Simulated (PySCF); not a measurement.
C4H11P.
Structure used (PBE0-D3(BJ)/def2-SVP), in Å, numbered top down from 1:
```xyz
16
C4H11P angstrom
C      2.750    0.256   -0.472
C      1.393   -0.431   -0.435
P      0.165    0.477    0.631
C     -1.398   -0.426    0.170
C     -2.647    0.264    0.698
H      3.171    0.371    0.539
H      3.473   -0.318   -1.072
H      2.679    1.262   -0.916
H      0.991   -0.565   -1.453
H      1.492   -1.441   -0.001
H     -0.022    1.597   -0.242
H     -1.310   -1.436    0.606
H     -1.454   -0.560   -0.924
H     -2.612    0.377    1.792
H     -2.762    1.271    0.266
H     -3.554   -0.307    0.448
```

Method used: TDDFT CAM-B3LYP/def2-SVPD, vertical, gas phase, core orbitals frozen in the response (PySCF).

Frontier orbitals with the atoms that hold most of them (Löwdin shares over 4%, at most four atoms; ? is withheld):

```csv
orbital,ε (eV),atoms
HOMO-3,-11.11,"C1 14%, C5 14%, C2 14%, C4 14%"
HOMO-2,-10.56,"P3 24%, H11 18%, C4 15%, C2 15%"
HOMO-1,-10.01,"P3 22%, C2 18%, C4 18%, C1 12%"
HOMO,-7.95,?
LUMO,1.29,?
LUMO+1,1.39,"C1 15%, C5 14%, P3 13%, C2 8%"
LUMO+2,2.03,"C1 12%, C5 12%, H15 7%, H8 7%"
```

Q: Give the leading atoms of the LUMO.

A: P3 (bonded to 2 C and H) 16%; C4 (bonded to C, P and 2 H) 12%; C2 (bonded to C, P and 2 H) 12%; H11 (bonded to P) 9%. By element: carbon 25% or more, phosphorus 16%, hydrogen 9% or more.

Q: Which atoms hold the HOMO, and with what shares?

A: P3 (bonded to 2 C and H) 62%; C4 (bonded to C, P and 2 H) 11%; C2 (bonded to C, P and 2 H) 11%; H11 (bonded to P) 7%. By element: phosphorus 62%, carbon 23% or more, hydrogen 7% or more.

Q: The HOMO–LUMO gap is 9.24 eV. Where does the response calculation put the lowest singlet, and from which orbitals?

A: S1 is at 6.20 eV (f = 0.041), 3.04 eV below the gap, made of HOMO→LUMO (84%), HOMO→LUMO+3 (12%). Without the coupling terms of the response equations the lowest excitation would equal the gap.

Q: Give energy, strength and leading configuration of S1 and S2, and follow the Löwdin shares of the leading atoms from the occupied to the empty orbital.

A: 
- S1 (6.20 eV, f 0.041), HOMO→LUMO (84%): P3 62% → 16%, C4 11% → 12%
- S2 (6.35 eV, f 0.096), HOMO→LUMO+1 (85%): P3 62% → 13%, C4 11% → at most 8%, C1 at most 8% → 15%, C5 at most 8% → 14%

Löwdin shares depend on the basis, the more so with diffuse functions.

One conformer stands for the species.

Run time: the TDDFT CAM-B3LYP/def2-SVPD run behind this (16 atoms in its input) took 17 s (wall time) on one thread of AMD EPYC 9R45, with a peak memory of 0.99 GiB. The host was shared with other jobs, which can slow a run.
